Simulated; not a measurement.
What a trial cell of Ga₃Os relaxes into

Method: DFT PBE, scalar-relativistic, plane waves, PAW.

The start puts Ga₃Os on the Cu3Au (L1_2) structure type (Pm-3m, No. 221), with Os in place of Au, Ga in place of Cu, at a guessed volume.

Input of the last, converged step (default PAW datasets):

```yaml
crystal:
  lattice:
    - [3.9190456633, 0.0, 0.0]
    - [0.0, 3.9190456633, 0.0]
    - [0.0, 0.0, 3.9190456633]
  atoms:
    - { symbol: Ga, position: [0.0, 0.5, 0.5] }
    - { symbol: Ga, position: [0.5, 0.0, 0.5] }
    - { symbol: Ga, position: [0.5, 0.5, 0.0] }
    - { symbol: Os, position: [0.0, 0.0, 0.0] }
basis:
  ecutwfc: 420
kpoints:
  mp_grid: { grid: [12, 12, 12] }
hamiltonian:
  xc: pbe
scf:
  occupations: { method: gaussian, width: 0.1 }
output:
  forces: true
  stress: true
  eigenvalues: true
relax:
  adjacent_minimum: "off"
  f_tol: 0.01
  max_steps: 80
  cell: { stress_tol: 0.05 }
```

Launched as:

```bash
dft run input.yaml --threads 1 --pin off --max-ram 2560MiB --backend cpu --events-out ev --progress --plain --runs-dir out
```

It took 28 s on 1 thread of AMD EPYC 7R43 64-Core Processor (Zen 3), with other jobs on the host, peak memory 0.45 GiB.

The program printed at the end:

```
SCF converged after 9 iterations
Free energy (F): -22732.541358 eV
Harris-Foulkes:  -22732.541358 eV  (|F-HF|=3.64e-12)
Internal energy: -22732.531436 eV  (E = F + TS)
E sigma→0 (E₀):  -22732.536397 eV
Entropy (-TS):   -0.009922 eV (-2.480 meV/atom)
Fermi energy:    15.712086 eV
--- Per-component energies (eV) ---
  E_band       = -105.482151
  E_kinetic    = 915.052370
  E_local      = -5759.483751  (includes V_loc(G=0)·N_el)
  E_nonlocal   = 1273.979026
  E_hartree    = 2686.419389
  E_xc         = -474.585166
  E_vxc        = -459.113812  (∫ρ·V_xc dr)
  E_paw        = -14981.528820  (= ΣΔE_a)
  E_vpaw       = -1448.754365  (= ΣTr[D̂ρ^β])
  E_aug_tail   = -0.000397  (compensation charges beyond the density's cutoff)
  E_ewald      = -6392.384087
  E_smearing   = -0.009922  (= −TS)
  E_closure    = 0.000000  (closes the sum)
  Σ components = -22732.541358   (vs F -22732.541358, Δ=0.00e0)
--- Forces (eV/Å), atoms counted from 1 ---
  atom   1  Ga     0.00000000     0.00000000     0.00000000
  atom   2  Ga     0.00000000     0.00000000     0.00000000
  atom   3  Ga     0.00000000     0.00000000     0.00000000
  atom   4  Os     0.00000000     0.00000000     0.00000000
  max |Σ_I F_I| component: 1.56e-29 eV/Å
--- Stress (GPa, compression-positive) ---
       -0.001314       0.000000       0.000000
        0.000000      -0.001314       0.000000
        0.000000       0.000000      -0.001314
  P = ⅓ Tr σ = -0.0013 GPa (-0.013 kbar)
--- Relaxed structure (3 steps of the walk, 3 accepted, 1 SCFs on fresh bases) ---
  F+E_penalty+E_count = -22732.54135804 eV   max|allowed force component| = 8.189e-30 eV/Å   (the final SCF, on the basis selected at the relaxed cell)
  cell:  # Å, volume = 60.3474 Å³
    - [3.922408, 0.000000, 0.000000]
    - [0.000000, 3.922408, 0.0]
    - [0.000000, 0.0, 3.922408]
  atoms:
    - { symbol: Ga, position: [0.000000, 0.5, 0.5] }
    - { symbol: Ga, position: [0.5, 0.000000, 0.5] }
    - { symbol: Ga, position: [0.5, 0.5, 0.000000] }
    - { symbol: Os, position: [0.000000, 0.000000, 0.000000] }
```

Absolute energies hang on the potentials; compare differences alone.

The result has space group Pm-3m (No. 221). Around Ga lie 4 Os at 2.77 Å and 8 Ga at 2.77 Å; Os is coordinated by 12 Ga at 2.77 Å.

Against the elements it lies at 0.27 eV/atom. The zero of energy is the elements' standard structures at the same level; no fitted shifts are applied.

The k mesh leaves about 4 meV/atom of noise in metals. Spin–orbit coupling is left out.

A later test with randomly moved atoms lowered the energy by 152 meV/atom on a coarse mesh, so it isn't stable against such moves and is likely a saddle point held by symmetry.